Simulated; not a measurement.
Strength of the C–C bond: C4H7N → C3H7 + CN

Species: C4H7N (isobutyronitrile) `CC(C)C#N`, singlet; C3H7 (methylethyl) `C[CH]C`, doublet; CN, doublet. 

Shapes, held fixed at every level: PBE0-D4/def2-TZVP. Programs: an electronic-structure code. The zero-point and thermal change to 298 K, harmonic and unscaled (PBE0-D4/def2-TZVP), is -18.9 kJ/mol.

| level | kind | ΔH(298 K) (kJ/mol) | core time (sum over the molecules) |
| --- | --- | --- | --- |
| HF/def2-SVP | Hartree–Fock | +392.5 | – |
| SPW92/def2-TZVPP | LDA | +559.9 | 7.5 s |
| r2SCAN-D4/def2-TZVPP | meta-GGA | +476.9 | 23 s |
| B3LYP-D4/def2-TZVPP | global hybrid | +493.4 | 20 s |
| BHLYP-D4/def2-TZVPP | global hybrid | +504.7 | 16 s |
| r2SCAN0-D4/def2-TZVPP | global hybrid | +487.6 | 25 s |
| wB97M-V/def2-TZVPP | range-separated hybrid | +524.7 | 51 s |
| B2PLYP/def2-TZVPP | double hybrid | +495.4 | 25 s |

B2PLYP/def2-TZVPP gives ΔH(298 K) = +495.4 kJ/mol; the levels span +392.5 to +559.9. The median of the levels is +494.4. Hartree–Fock misses the correlation of the pair that is broken and comes out low. No measured value is set beside it here. Spin contamination: CN (⟨S²⟩ up to 1.11). Open shells run unrestricted unless RO is named. Core time is wall time times threads, on shared x86 and Arm servers, and rough.

Run times: 27 timed runs behind this (inputs of 2 to 12 atoms) took 0.6 s to 1.7 min of wall time each (median 2.8 s), on 2 to 4 threads of Intel Xeon Platinum 8488C (where recorded). Some hosts were shared, and the program was a development build.
